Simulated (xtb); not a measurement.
**C3H3O2 (SMILES O=CC1[CH]O1): GFN2-xTB**

What is the vertical ionisation energy of C3H3O2 at GFN2-xTB? 

The results are computed with xtb 6.7.1.

13 further runs of the same task are left out: 13 set aside as unsound or not needed.

## 1. Starting point

C3H3O2 has 8 atoms, charge 0, and is taken as a doublet. As SMILES, `O=CC1[CH]O1`. The shape is that of a GFN2-xTB optimisation. This is one conformer, not always the lowest.

Bond lengths: O1–C2 1.199 Å, C2–C3 1.482 Å, C3–C4 1.458 Å, C3–O5 1.436 Å, C4–O5 1.342 Å, C2–H6 1.107 Å, C3–H7 1.085 Å, C4–H8 1.075 Å. Some angles: O1–C2–C3 124.6°, C2–C3–C4 119.3°, C2–C3–O5 115.3°, C4–C3–O5 55.3°, C3–C4–O5 61.5°, C3–O5–C4 63.2°, O1–C2–H6 122.5°, C3–C2–H6 112.9°, C2–C3–H7 117.4°, C4–C3–H7 118.5°.

## 2. Energy and gradient at GFN2-xTB

coord reads:

```
$coord angs
    -1.4422300     1.6311800     0.3570400  O
    -0.4789800     0.9260200     0.4715900  C
     0.0441800     0.0364400    -0.5918100  C
     0.3866800    -1.3418900    -0.2637800  C
     1.3799400    -0.4473500    -0.3842500  O
     0.1019000     0.8607500     1.4116700  H
    -0.2223000     0.2739700    -1.6163100  H
     0.2308000    -1.9391200     0.6158500  H
$end
```

The run is started by

```
$ xtb coord --gfn 2 --json --grad -u 1 -P 1 > coord.out 2> xtb.err
```

Output:

```text
* xtb version 6.7.1
[...]
          :  # basis functions                  23          :
[...]
          :  # electrons                        27          :
[...]
          :  Hamiltonian                  GFN2-xTB          :
[...]
          :  net charge                          0          :
          :  unpaired electrons                  1          :
[...]
   *** convergence criteria satisfied after 11 iterations ***
[...]
         ::                     SUMMARY                     ::
         :::::::::::::::::::::::::::::::::::::::::::::::::::::
         :: total energy             -15.933331313155 Eh    ::
         :: gradient norm              0.000375970998 Eh/a0 ::
         :: HOMO-LUMO gap              2.085172719207 eV    ::
         ::.................................................::
         :: SCC energy               -16.082313951637 Eh    ::
         :: -> isotropic ES            0.031104214746 Eh    ::
         :: -> anisotropic ES          0.001206438613 Eh    ::
         :: -> anisotropic XC          0.001581058373 Eh    ::
         :: -> dispersion             -0.003561096374 Eh    ::
         :: repulsion energy           0.148982638482 Eh    ::
         :: add. restraining           0.000000000000 Eh    ::
         :: total charge              -0.000000000000 e     ::
         :::::::::::::::::::::::::::::::::::::::::::::::::::::
[...]
        14        1.0000           -0.3666342              -9.9766 (HOMO)
        15                         -0.2900055              -7.8915 (LUMO)
[...]
     #   Z          covCN         q      C6AA      α(0)
     1   8 O        0.856    -0.305    19.871     5.977
     2   6 C        2.758     0.200    23.748     7.980
     3   6 C        3.730     0.080    19.332     6.277
     4   6 C        2.761     0.047    26.928     8.498
     5   8 O        1.701    -0.227    17.762     5.690
     6   1 H        0.922     0.040     2.452     2.449
     7   1 H        0.925     0.085     1.932     2.174
     8   1 H        0.926     0.080     1.976     2.198
[...]
molecular dipole:
                 x           y           z       tot (Debye)
 q only:        0.107      -0.698      -0.035
   full:        0.331      -0.735       0.137       2.078
molecular quadrupole (traceless):
[...]
          | TOTAL ENERGY              -15.933331313155 Eh   |
          | GRADIENT NORM               0.000375970998 Eh/α |
          | HOMO-LUMO GAP               2.085172719207 eV   |
           -------------------------------------------------
[...]
```

Standard error:

```text
normal termination of xtb
```

Wall time 0.043 s (1 thread of Intel Xeon Platinum 8259CL at 2.50GHz (Skylake/Cascade Lake), shared host).

## 3. The singlet cation at the same level

coord is that of step 2.

The run is started by

```
$ xtb coord --chrg 1 --gfn 2 --json --grad > coord.out 2> xtb.err
```

Output:

```text
* xtb version 6.7.1
[...]
          :  # basis functions                  23          :
[...]
          :  # electrons                        26          :
[...]
          :  Hamiltonian                  GFN2-xTB          :
[...]
          :  net charge                          1          :
          :  unpaired electrons                  0          :
[...]
   *** convergence criteria satisfied after 23 iterations ***
[...]
         ::                     SUMMARY                     ::
         :::::::::::::::::::::::::::::::::::::::::::::::::::::
         :: total energy             -15.420443820192 Eh    ::
         :: gradient norm              0.137119439941 Eh/a0 ::
         :: HOMO-LUMO gap              0.467735051493 eV    ::
         ::.................................................::
         :: SCC energy               -15.569426458674 Eh    ::
         :: -> isotropic ES            0.149232504726 Eh    ::
         :: -> anisotropic ES         -0.004837721860 Eh    ::
         :: -> anisotropic XC          0.004838108398 Eh    ::
         :: -> dispersion             -0.002908984905 Eh    ::
         :: repulsion energy           0.148982638482 Eh    ::
         :: add. restraining           0.000000000000 Eh    ::
         :: total charge               1.000000000000 e     ::
         :::::::::::::::::::::::::::::::::::::::::::::::::::::
[...]
        13        1.9998           -0.6684927             -18.1906 (HOMO)
        14        0.0002           -0.6513037             -17.7229 (LUMO)
[...]
     #   Z          covCN         q      C6AA      α(0)
     1   8 O        0.856    -0.085    16.290     5.411
     2   6 C        2.758     0.209    23.571     7.950
     3   6 C        3.730     0.100    19.029     6.227
     4   6 C        2.761     0.208    23.588     7.954
     5   8 O        1.701    -0.030    14.875     5.207
     6   1 H        0.922     0.164     1.303     1.785
     7   1 H        0.925     0.196     1.118     1.654
     8   1 H        0.926     0.238     0.923     1.503
[...]
molecular dipole:
                 x           y           z       tot (Debye)
 q only:        0.177      -0.896       0.051
   full:        0.427      -1.120       0.046       3.048
molecular quadrupole (traceless):
[...]
          | TOTAL ENERGY              -15.420443820192 Eh   |
          | GRADIENT NORM               0.137119439941 Eh/α |
          | HOMO-LUMO GAP               0.467735051493 eV   |
           -------------------------------------------------
[...]
```

Standard error:

```text
normal termination of xtb
```

Wall time 0.042 s (1 thread of Intel Xeon Platinum 8259CL at 2.50GHz (Skylake/Cascade Lake), shared host).

## 4. What came out

Level: GFN2-xTB.

| quantity | value |
| --- | --- |
| doublet C3H3O2: total energy | -15.93333 Eh |
| doublet C3H3O2: dipole moment | 2.08 D |
| doublet C3H3O2: HOMO energy (partly filled) | -9.98 eV |
| doublet C3H3O2: LUMO energy | -7.89 eV |
| doublet C3H3O2: dispersion energy | -9.35 kJ/mol |
| doublet C3H3O2: largest force on an atom | 0.013 eV/Å |
| doublet C3H3O2: mean polarisability (D4 model) | 41.2 bohr³ |
| singlet cation: total energy | -15.42044 Eh |
| singlet cation: HOMO energy | -18.19 eV |
| singlet cation: LUMO energy | -17.72 eV |
| singlet cation: HOMO–LUMO gap | 0.47 eV |
| singlet cation: dispersion energy | -7.64 kJ/mol |
| singlet cation: largest force on an atom | 4.952 eV/Å |
| singlet cation: mean polarisability (D4 model) | 37.7 bohr³ |
| vertical ionisation energy (to the singlet cation) | 13.956 eV |

The vertical ionisation energy comes to 13.96 eV (322 kcal/mol). Only the singlet of the ionised species was computed; a triplet could lie lower. No empirical shift is applied, and without it xTB methods put this difference several eV too high.
